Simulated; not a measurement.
**Ligand exchange: LiF + C4H10S → LiSH + C4H9F**

Species: LiF, singlet; C4H10S (1-butanethiol) `CCCCS`, singlet; LiSH `[Li][SH]`, singlet; C4H9F (1-fluorobutane) `CCCCF`, singlet. The partners trade F for SH: Li–F and C–SH bonds give way to Li–SH and C–F.

Shapes, held fixed at every level: PBE0-D4/def2-TZVP. Flexible molecules stand in one conformer, not always the lowest. Programs: an electronic-structure code. Electronic energies: no zero-point or thermal term.

```
               level                   kind  ΔE (kJ/mol)  less CCSD(T)/def2-TZVPP
       HF/def2-TZVPP           Hartree–Fock        +48.1                    -27.2
   PBE-D4/def2-TZVPP                    GGA        +81.5                     +6.2
r2SCAN-D4/def2-TZVPP               meta-GGA        +72.1                     -3.2
  PBE0-D4/def2-TZVPP          global hybrid        +75.5                     +0.2
   B2PLYP/def2-TZVPP          double hybrid        +79.0                     +3.7
      MP2/def2-TZVPP    perturbation theory        +88.5                    +13.2
  CCSD(T)/def2-TZVPP  coupled cluster or CI        +75.3                      0.0
```

The highest level, CCSD(T)/def2-TZVPP, gives ΔE = +75.3 kJ/mol; the levels span +48.1 to +88.5. The column of differences is taken from that level and isn't an error. No measured value is set beside it here. Correlated rows may include outer-core shells of Li, which these sets cover unevenly.

Cost: 23 timed runs behind this (inputs of 2 to 15 atoms) took 0.36 s to 18 min of wall time each (median 3.2 s), on 2 to 4 threads of AMD EPYC 7R13 or Arm Neoverse V1. Of these: PBE-D4/def2-TZVPP single point (4 runs), 0.46 to 3.8 s each; CCSD(T)/def2-TZVPP single point (4 runs), 0.89 s to 18 min each. This isn't a like-for-like benchmark. The hosts were shared, and the program was a development build.
